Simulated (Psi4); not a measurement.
# TPSS/def2-SVPD (sweep point 2) run of SiHClO (SMILES O[Si]Cl)

What is the vertical singlet–triplet gap of SiHClO at TPSS/def2-SVPD (sweep point 2)? Input form: a Python script.

The calculation is run with Psi4 1.11.

## Step 1: The structure to begin with

SiHClO: 4 atoms, total charge 0, spin state singlet. As SMILES, `O[Si]Cl`. The coordinates come from a PBE0-D4/def2-TZVP relaxation.

Bond lengths: O1–Si2 1.637 Å, Si2–Cl3 2.110 Å, O1–H4 0.963 Å. Angles: O1–Si2–Cl3 101.3°, Si2–O1–H4 120.4°.

## Step 2: A single-point energy at TPSS/def2-SVPD (sweep point 2)

The input, job.py:

```python
import psi4

psi4.set_memory('1600 MB')
psi4.set_num_threads(1)
psi4.core.set_output_file('psi4.out', False)

mol = psi4.geometry("""
0 1
O     -0.911800     0.450200    -0.308700
Si    -0.434200    -0.789700     0.647000
Cl     1.662300    -0.701000     0.421400
H     -0.260800     0.980400    -0.780000
units angstrom
symmetry c1
""")

options = {'basis': 'def2-SVPD', 'puream': True, 'scf_type': 'pk', 'dft_radial_points': 99, 'dft_spherical_points': 590}
psi4.set_options(options)

e_tot, wfn = psi4.energy("tpss", return_wfn=True)
print(f'total energy {e_tot:.8f} hartree = {e_tot * 27.211386:.5f} eV')
```

Run with:

```sh
python job.py
```

psi4.out:

```text
[...]
  Running in c1 symmetry.
[...]
  Nuclear repulsion =  131.427828239508216
[...]
  Multiplicity = 1
[...]
  Nalpha       = 20
  Nbeta        = 20
[...]
    Number of basis functions: 82
[...]
   @RKS iter   1:  -825.11104085367015   -8.03499e-02   9.47834e-03 ADIIS/DIIS
[...]
   @RKS iter   9:  -825.34954479428870   -5.06229e-08   7.64651e-07 DIIS
[...]
    Orbital Energies [Eh]
    ---------------------
    Doubly Occupied:
       1A   -100.980820     2A    -65.736584     3A    -18.940919
       4A     -9.252944     5A     -7.035935     6A     -7.032134
       7A     -7.030627     8A     -5.172175     9A     -3.553522
      10A     -3.552132    11A     -3.546835    12A     -0.964809
      13A     -0.770025    14A     -0.539622    15A     -0.427685
      16A     -0.354458    17A     -0.350978    18A     -0.307632
      19A     -0.299915    20A     -0.247852
[...]
  @RKS Final Energy:  -825.34954479428870
   => Energetics <=
    Nuclear Repulsion Energy =            131.4278282395082158
    One-Electron Energy =               -1401.7621500008162911
    Two-Electron Energy =                 503.1209783255495722
    DFT Exchange-Correlation Energy =     -58.1362013585302151
    Empirical Dispersion Energy =           0.0000000000000000
    VV10 Nonlocal Energy =                  0.0000000000000000
    Total Energy =                       -825.3495447942887040
[...]
 Multipole Moments:
 ------------------------------------------------------------------------------------
     Multipole            Electronic (a.u.)      Nuclear  (a.u.)        Total (a.u.)
 ------------------------------------------------------------------------------------
 L = 1.  Multiply by 2.5417464519 to convert [e a0] to [Debye]
 Dipole X            :          1.7019117           -1.7990066           -0.0970949
 Dipole Y            :         -1.2656734            1.5691346            0.3034612
 Dipole Z            :          0.8858129           -1.1208639           -0.2350510
 Magnitude           :                                                    0.3959357
[...]
```

Standard output:

```text
total energy -825.34954479 hartree = -22458.90505 eV
```

It took 12 s on 1 thread of Intel Xeon 6975P-C (Granite Rapids), shared host; peak memory 0.89 GiB.

## Step 3: The triplet at the same level

The input, run.py:

```python
import psi4

psi4.set_memory(1600000000)
psi4.set_num_threads(1)
psi4.core.set_output_file('psi4.out', False)

molecule = psi4.geometry("""
0 3
O     -0.911800     0.450200    -0.308700
Si    -0.434200    -0.789700     0.647000
Cl     1.662300    -0.701000     0.421400
H     -0.260800     0.980400    -0.780000
units angstrom
symmetry c1
""")

options = {'basis': 'def2-SVPD', 'reference': 'uks', 'puream': True, 'scf_type': 'pk', 'dft_radial_points': 99, 'dft_spherical_points': 590, 'maxiter': 150}
psi4.set_options(options)

energy_value, wavefunction = psi4.energy('tpss', molecule=molecule, return_wfn=True)
print(f'tpss energy: {energy_value:.10f} Eh')
```

Run with:

```sh
python run.py
```

psi4.out:

```text
[...]
  Running in c1 symmetry.
[...]
  Nuclear repulsion =  131.427828239508216
[...]
  Multiplicity = 3
[...]
  Nalpha       = 21
  Nbeta        = 19
[...]
    Number of basis functions: 82
[...]
   @UKS iter   1:  -825.00356148562150    2.71295e-02   9.48161e-03 DIIS/ADIIS
[...]
   @UKS iter  10:  -825.24609487574332   -1.56735e-08   7.28258e-07 DIIS
[...]
   @S^2 Observed:                2.002175725E+00
[...]
    Orbital Energies [Eh]
    ---------------------
    Alpha Occupied:
       1A   -100.995468     2A    -65.757213     3A    -18.930298
       4A     -9.266062     5A     -7.052360     6A     -7.043686
       7A     -7.043231     8A     -5.192691     9A     -3.574656
      10A     -3.572241    11A     -3.570336    12A     -0.958029
      13A     -0.780870    14A     -0.542668    15A     -0.438088
      16A     -0.357829    17A     -0.348568    18A     -0.309870
      19A     -0.309444    20A     -0.294982    21A     -0.144810
    Alpha Virtual:
      22A     -0.049763    23A     -0.016713    24A      0.015037
      25A      0.032503    26A      0.061938    27A      0.066976
[...]
  @UKS Final Energy:  -825.24609487574332
   => Energetics <=
    Nuclear Repulsion Energy =            131.4278282395082158
    One-Electron Energy =               -1401.3595708324046427
    Two-Electron Energy =                 502.8411911016503382
    DFT Exchange-Correlation Energy =     -58.1555433844972640
    Empirical Dispersion Energy =           0.0000000000000000
    VV10 Nonlocal Energy =                  0.0000000000000000
    Total Energy =                       -825.2460948757433243
[...]
 Multipole Moments:
 ------------------------------------------------------------------------------------
     Multipole            Electronic (a.u.)      Nuclear  (a.u.)        Total (a.u.)
 ------------------------------------------------------------------------------------
 L = 1.  Multiply by 2.5417464519 to convert [e a0] to [Debye]
 Dipole X            :          1.6501919           -1.7990066           -0.1488147
 Dipole Y            :         -1.4464816            1.5691346            0.1226530
 Dipole Z            :          1.0340446           -1.1208639           -0.0868194
 Magnitude           :                                                    0.2114880
[...]
```

On the terminal:

```text
tpss energy: -825.2460948757 Eh
```

Wall time 18 s (1 thread of Intel Xeon 6975P-C (Granite Rapids), shared host); peak memory 0.89 GiB.

## Step 4: Outcome

At TPSS/def2-SVPD (sweep point 2):

| quantity | value |
| --- | --- |
| singlet: total energy | -825.34954 Eh |
| singlet: dipole moment | 1.01 D |
| singlet: HOMO energy | -6.74 eV |
| singlet: LUMO energy | -2.89 eV |
| singlet: HOMO–LUMO gap | 3.85 eV |
| triplet: total energy | -825.24609 Eh |
| triplet: dipole moment | 0.54 D |
| triplet: HOMO energy (highest over α and β) | -3.94 eV |
| triplet: ⟨S²⟩ | 2.002 |
| vertical energy of the triplet above the singlet | 2.815 eV |

**Reading.** At this shape the triplet lies 2.82 eV (65 kcal/mol) above the singlet.
